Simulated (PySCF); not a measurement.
Several orderings of computed values.

Species are written as SMILES; each is one conformer at its optimised geometry, gas phase, non-relativistic unless stated; the electronic structure was computed with PySCF and density fitting.

The conformers computed, where there is a choice (atom-mapped SMILES and torsion angles):
- `[CH3:1][O:2][CH2:3][S:4][SiH2:5][S:6][SiH3:7]`: C1–O2–C3–S4 77°, O2–C3–S4–Si5 39°, C3–S4–Si5–S6 162°, S4–Si5–S6–Si7 24°
- `[CH3:1][CH2:2][C@@H:3]([CH3:4])[CH2:5][F:6]`: C1–C2–C3–C4 69°, C2–C3–C5–F6 64°
- `[CH3:1][CH:2]([CH3:3])[C@@H:4]([CH3:5])[F:6]`: C1–C2–C4–C5 -54°
- `[CH2:1]=[C:2]([CH3:3])[PH:4][C:5](=[O:6])[O:7][CH3:8]`: C1–C2–P4–C5 -107°, C2–P4–C5–O6 -56°, P4–C5–O7–C8 174°
- `[CH2:1]=[CH:2][P:3]([NH:4][CH3:5])[C:6]([F:7])([F:8])[F:9]`: C1–C2–P3–N4 29°, C2–P3–N4–C5 -171°, C2–P3–C6–F7 -60°
- `[CH3:1][CH2:2][CH2:3][C@@H:4]([CH3:5])[F:6]`: C1–C2–C3–C4 180°, C2–C3–C4–C5 178°
- `[CH3:1][CH2:2][C:3]([CH3:4])([CH3:5])[F:6]`: C1–C2–C3–C4 56°

**Question.** Rank by electronic spatial extent ⟨r²⟩ about the centre of nuclear charge, lowest first (CAM-B3LYP/def2-SVPD at GFN2-xTB geometries).
A. `CC[C@@H](C)CF`
B. `[SiH2](S[SiH3])SCOC`
C. `CC(C)[C@@H](C)F`
D. `C[PH+]1C=C1`
E. `O(C)C(=O)PC(=C)C`

**Answer.** D (348 bohr²), C (658 bohr²), A (748 bohr²), E (1346 bohr²), B (2136 bohr²).

**Question.** Rank by lowest singlet excitation, lowest first (TDDFT CAM-B3LYP/def2-SVPD at GFN2-xTB geometries).
A. `F[Si](F)(F)F`
B. `[C@@H](C)(CCC)F`
C. `C[PH+]1C=C1`
D. `C=C(C)PC(=O)OC`
E. `C=CP(NC)C(F)(F)F`
F. `F[C]F` [singlet]

**Answer.** F (4.63 eV), D (5.44 eV), E (6.01 eV), C (6.49 eV), B (8.82 eV), A (11.12 eV).

**Question.** Rank by static isotropic polarisability, highest first (CAM-B3LYP/def2-SVPD at GFN2-xTB geometries).
A. `C=C(C)PC(=O)OC`
B. `C=CP(NC)C(F)(F)F`
C. `F[C]F` [singlet]
D. `COCS[SiH2]S[SiH3]`

**Answer.** D (123.7 au), A (93.8 au), B (84.4 au), C (16.2 au).

**Question.** Rank by smallest rotational constant, highest first (GFN2-xTB).
A. `COCS[SiH2]S[SiH3]`
B. `CCC(C)(C)F`
C. `CC[C@@H](C)CF`
D. `C[PH+]1C=C1`

**Answer.** D (4.334 GHz), B (2.555 GHz), C (1.696 GHz), A (0.540 GHz).

**Question.** By how much do the two ends of that ranking differ?

**Answer.** By 3.794 GHz, between `C[PH+]1C=C1` and `COCS[SiH2]S[SiH3]`.

**Question.** Rank by HOMO energy, highest first (CAM-B3LYP/def2-SVPD at GFN2-xTB geometries).
A. `O(CS[SiH2]S[SiH3])C`
B. `CCC[C@@H](C)F`
C. `C[PH+]1C=C1`
D. `C=C(PC(OC)=O)C`

**Answer.** D (-8.24 eV), A (-8.43 eV), B (-10.35 eV), C (-15.79 eV).

**Question.** Rank by lowest triplet excitation (Tamm–Dancoff), highest first (TDA CAM-B3LYP/def2-SVPD at GFN2-xTB geometries).
A. `F[Si](F)(F)F`
B. `CCC[C@@H](C)F`
C. `COCS[SiH2]S[SiH3]`
D. `CC(C)[C@@H](C)F`
E. `C[PH+]1C=C1`
F. `C=C(C)PC(=O)OC`
G. `F[C]F` [singlet]

**Answer.** A (10.80 eV), B (8.67 eV), D (8.53 eV), C (5.15 eV), E (4.83 eV), F (4.18 eV), G (2.29 eV).

**Question.** Give the two extremes of that set in kJ/mol.

**Answer.** `F[C]F` [singlet state]: 221 kJ/mol; `F[Si](F)(F)F`: 1042 kJ/mol.

Run times: 10 timed runs behind this (TDDFT CAM-B3LYP/def2-SVPD; inputs of 3 to 17 atoms) took 4.3 s to 3.6 min of wall time each (median 43 s), on one thread of Arm Neoverse N1 or Arm Neoverse V1 (where recorded). Some hosts were shared with other jobs.
